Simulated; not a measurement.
Two structures of C3H7N, singlet, reached by relaxing down either side of one saddle point (PBE0-D4/def2-TZVP). Energies are electronic, without zero-point energy. Basis: def2-TZVPP and def2-QZVPP; cores frozen in the correlated methods. Extrapolation: Hartree–Fock as exp(−7.88 √X), correlation as X^−2.97. First:

```xyz
11
angstrom
H 1.7210 -1.2514 0.6497
C 1.2493 -0.2755 0.5512
C -0.0939 -0.4148 -0.0958
C -0.8602 0.8612 -0.2954
N -0.4986 -1.5689 -0.4301
H 1.1533 0.1836 1.5399
H 1.8939 0.3821 -0.0402
H -1.8266 0.6799 -0.7678
H -1.0253 1.3622 0.6632
H -0.2889 1.5565 -0.9178
H -1.4241 -1.5150 -0.8569
```

Second:

H1  (0.193, -2.127, 0.412)
C2  (1.387, 0.160, 0.481)
C3  (0.162, -0.129, 0.034)
C4  (-0.787, 0.919, -0.450)
N5  (-0.324, -1.423, -0.091)
H6  (2.064, -0.612, 0.830)
H7  (1.745, 1.180, 0.482)
H8  (-1.058, 0.738, -1.495)
H9  (-1.714, 0.904, 0.134)
H10  (-0.350, 1.912, -0.367)
H11  (-1.319, -1.522, 0.030)
(Å)

Q: Which bonds change from the first to the second?

A: C₃H₇N (CC(C)=N) → C₃H₇N (C=C(C)N); bonds formed: H1–N5; bonds broken: H1–C2.

Q: Give the saddle point's structure and its height above each. (To be estimated.)

A: Computed: 2.918 eV above the first and 2.757 eV above the second (CCSD(T) at an estimated basis limit (MP2 extrapolated from triple and quadruple zeta, plus CCSD(T) − MP2 in triple zeta)).
```csv
atom,x (Å),y (Å),z (Å)
H1,0.9788,-1.5536,0.1311
C2,1.3286,-0.1231,0.5213
C3,0.0173,-0.1675,-0.0560
C4,-0.8895,0.9545,-0.4120
N5,-0.2345,-1.4371,-0.2685
H6,1.3141,-0.4167,1.5711
H7,1.9881,0.7216,0.3324
H8,-1.7527,0.6363,-0.9975
H9,-1.2264,1.4688,0.4915
H10,-0.3248,1.6885,-0.9935
H11,-1.1991,-1.7717,-0.3199
```

T1 diagnostic: at most 0.017.

For scale, one of the runs: CCSD(T)/def2-TZVPP, 222 basis functions, launched by `dft run in.yaml --threads 4 --pin off --events-out ev --progress --plain --max-ram 9574MiB`. Hardware: 4 CPU threads of a Oxide Virtual Turin-like, shared host. Wall time 43 s; peak host memory 3.7 GiB.
